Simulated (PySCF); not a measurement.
C₃H₉N, charge -1, doublet, at the geometry of the source list (a state made from the parent by changing its charge; the spin is typed, not shown lowest) (in this run its highest filled SCF level lies above zero, so its values depend strongly on the basis, on diffuse functions most of all). Base run: PySCF with HF/6-31G.

PySCF was given this input:
```python
from pyscf import gto, scf

mol = gto.Mole()
mol.atom = '''
    C    -0.357600    1.300200    0.294800
    N    -0.136800   -0.123200    0.438700
    C     1.266800   -0.452700    0.309200
    C    -0.942000   -0.877000   -0.498700
    H    -0.066700    1.678000   -0.698900
    H     0.221400    1.828800    1.050400
    H    -1.413400    1.514700    0.452500
    H     1.673700   -0.200100   -0.683500
    H     1.399100   -1.520300    0.477400
    H     1.831600    0.091100    1.064700
    H    -0.692900   -0.654800   -1.549100
    H    -0.790500   -1.941000   -0.323500
    H    -1.992700   -0.643600   -0.334100
'''
mol.basis = '6-31g'
mol.charge = -1
mol.spin = 1
mol.verbose = 4
mol.build()

mf = scf.UHF(mol)
mf.kernel()
```

Each row names what was changed in the base input (with any setting that the change needs).

```json
[
 {"change": "base", "ΔE vs base (mEh)": "0.000", "fitting functions": "-"},
 {"change": "auxbasis = even-tempered beta=3.0", "ΔE vs base (mEh)": "-1.663", "fitting functions": "246"},
 {"change": "auxbasis = cc-pvqz-jkfit", "ΔE vs base (mEh)": "0.002", "fitting functions": "883"},
 {"change": "only_dfj = on; auxbasis = def2-universal-jfit", "ΔE vs base (mEh)": "-0.834", "fitting functions": "295"},
 {"change": "auxbasis = cc-pvtz-jkfit", "ΔE vs base (mEh)": "0.037", "fitting functions": "586"},
 {"change": "auxbasis = def2-universal-jkfit", "ΔE vs base (mEh)": "0.098", "fitting functions": "464"},
 {"change": "auxbasis = def2-tzvp-ri", "ΔE vs base (mEh)": "0.061", "fitting functions": "439"},
 {"change": "auxbasis = def2-svp-ri", "ΔE vs base (mEh)": "-2.882", "fitting functions": "318"},
 {"change": "auxbasis = cc-pvdz-jkfit", "ΔE vs base (mEh)": "0.129", "fitting functions": "487"},
 {"change": "auxbasis = even-tempered beta=1.6", "ΔE vs base (mEh)": "0.661", "fitting functions": "544"}
]
```

A fitting set is made for a task (jfit for Coulomb, jkfit for Coulomb and exchange, ri for correlation) and for a family of orbital bases.

Open shells are given as the SCF converged; they aren't shown to be the lowest states, and a large step between rows can be another state.
